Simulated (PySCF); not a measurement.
Calibrating a computed gas-phase basicity (−ΔG)

Computed at ωB97X-D3(BJ)/def2-TZVP // PBE0-D3(BJ)/def2-SVP with PySCF (density fitting, grid level 2). ωB97X-D3(BJ) is ωB97X-V with D3(BJ) in place of VV10. Thermal corrections: PBE0-D3(BJ)/def2-SVP frequencies, unscaled, ideal gas at 298.15 K and 1 bar, quasi-RRHO entropy.

```csv
molecule,computed / kJ/mol,measured / kJ/mol
`CS` (CH4S),758,742
"ethanethiol, `CCS` (C2H6S)",774,759
"2-propanethiol, `CC(C)S` (C3H8S)",788,?
"dimethyl sulfide, `CSC` (C2H6S)",815,801
"ethenethione, `C=C=S` (C2H2S)",815,795
"diethyl sulfide, `CCSCC` (C4H10S)",840,827
```

**Question.** Fit a straight line to the complete rows and predict the measured value of 2-propanethiol, `CC(C)S` (C3H8S).

**Answer.** measured = -26.9 + 1.014·computed (5 points, rms 2 kJ/mol, correlation 0.997). At 788 this gives 772 kJ/mol; the measured value is 772 kJ/mol, so the fit is off by 0.

Measured values: NIST Chemistry WebBook, evaluated or the median of agreeing entries.

(2-propanethiol) Structures, frequencies and single points took 3.3 min of wall time on 1 thread of AMD EPYC 9R45 96-Core (shared host), launched as `OMP_NUM_THREADS=1 python redox_run.py task.json out`.
